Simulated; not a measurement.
Two isomers of C4H5ClO: A = `C/C(C=O)=C\Cl`, B = `CC=C=C(O)Cl`.

Calculated with an electronic-structure code (gas phase, PBE0-D4/def2-TZVP geometries, no zero-point term in ΔE). CBS: MP2 limit from def2 TZ/QZ plus the TZ coupled-cluster correction, frozen cores. DFT in def2-TZVPP. B3LYP here is the variant with VWN-RPA as its local correlation; programs differ in this. Each species was taken in one conformer, which may not be the lowest.

(1) Which is lower in electronic energy at CCSD(T)/CBS, and by how much? (Best estimate.)

(2) Give E(B) − E(A) in kJ/mol with ωB97M-V, CCSD(T)/def2-TZVPP, MP2/def2-TZVPP, B2PLYP, B3LYP, PBE0-D4, PBE-D4. (Estimate.)

Largest T1 diagnostic: 0.013.

Answers

(1) Computed: A, by 118.7 kJ/mol.

(2) The calculation gave: ωB97M-V 116.6, CCSD(T)/def2-TZVPP 122.4, MP2/def2-TZVPP 125.9, B2PLYP 120.5, B3LYP 113.6, PBE0-D4 115.5, PBE-D4 113.3. None reverses the order clearly.

In def2-TZVPP, CCSD(T) changes the Hartree–Fock value by −8.2 kJ/mol (the triples alone add +0.6 kJ/mol) and MP2 changes it by −4.7 kJ/mol. The D4 term adds +4.1 kJ/mol with B3LYP and +2.0 kJ/mol with PBE0; it sums over pairs of atoms, weighted by their polarisabilities, and B3LYP, whose exchange is more repulsive, gets the larger term.

Wall-clock times of runs on species here (11 atoms): PBE-D4/def2-TZVPP single point (2 runs), 3 to 3.1 s each; PBE0-D4/def2-TZVPP single point (2 runs), 3.5 to 3.7 s each; PBE0-D4/def2-TZVP relaxation (2 runs), 36 to 67 s each; CCSD(T)/def2-TZVPP single point (2 runs), 4.5 to 4.7 min each. They ran on 4 threads of Arm Neoverse V1. The hosts were shared with other jobs. The program was a development build.
